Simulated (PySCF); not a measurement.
Compound: C3H6O2.
Numbering: `[OH:1][CH:2]1[CH2:3][O:4][CH2:5]1`

Geometry (GFN2-xTB, Å), atoms numbered from 1 in this order:
```
atom  x, y, z in Å
O1    -0.845    1.505    0.448
C2    -0.096    0.344    0.592
C3     1.092    0.120   -0.362
O4     0.543   -1.126   -0.797
C5    -0.644   -0.960   -0.018
H6    -1.090    1.617   -0.479
H7     0.154    0.276    1.651
H8     1.152    0.846   -1.180
H9     2.075    0.001    0.098
H10   -0.806   -1.792    0.670
H11   -1.529   -0.826   -0.649
```

Definitions: NICS(0) = −σiso at the ring centroid; NICS(1) = −σiso and NICS(1)zz = −σzz at ±1 Å along the ring normal z. Level: GIAO PBE0/pcSseg-1 (PySCF, non-relativistic, gas phase) on the GFN2-xTB geometry, one conformer.

Ring bond lengths (Å), with Mayer bond orders in brackets: C2–C3 1.540 (1.00), C3–O4 1.430 (0.94), O4–C5 1.430 (0.94), C5–C2 1.540 (1.00).

Question: What do the NICS probes read (ppm)?

Answer: 
| ring | type | NICS(0) | NICS(1), two faces | NICS(1)zz, two faces | rms pucker (Å) | centre to ring atoms, mean (Å) |
| --- | --- | --- | --- | --- | --- | --- |
| C2–C3–O4–C5 | 4-membered ring with O; formal bonds all single | 0.8 | 1.9 / 0.2 | 4.7 / 1.5 | 0.03 | 1.05 |

Question: What can be read from them?

Answer: 
- C2–C3–O4–C5: mean NICS(1)zz 3.1 ppm, deshielded. C2, C3, C5 have four or more neighbours, so the value isn't read as a sign of a π ring current. The two faces differ by 3.2 ppm, so no symmetry operation interchanges them.

Question: What field does 7.05 T along the ring normal induce along that normal at the second NICS(1) probe listed for ring C2–C3–O4–C5, 1 Å off the ring?

Answer: NICSzz × B0 = 1.5 ppm × 7.05 T = 11 μT, along the applied field.

Question: Give the inner angles of the rings and the Hirshfeld charges of the ring atoms.

Answer: 
- C2–C3–O4–C5: C2 84.6° (+0.039 e), C3 91.1° (-0.006 e), O4 93.0° (-0.182 e), C5 91.1° (-0.006 e); sum 359.7° against 360° for a flat convex ring.

Question: How shielded are the nuclei of the rings and their hydrogens (means over atoms taken as equivalent)?

Answer: 
```csv
atoms,environment,σ isotropic (ppm)
C2,carbinol carbon (C–OH),115.3
C3 (×2),sp3 carbon bound to oxygen,100.9
O4,cyclic ether oxygen,340.3
H7,methine hydrogen,26.96
H8 (×2),methylene hydrogen,27.19
H9 (×2),methylene hydrogen,26.62
```

The PBE0/pcSseg-1 NMR shielding run behind this (11 atoms in its input) took 18 s on one thread of Intel Xeon Platinum 8259CL, with a peak memory of 0.55 GiB. The host was shared with other jobs.
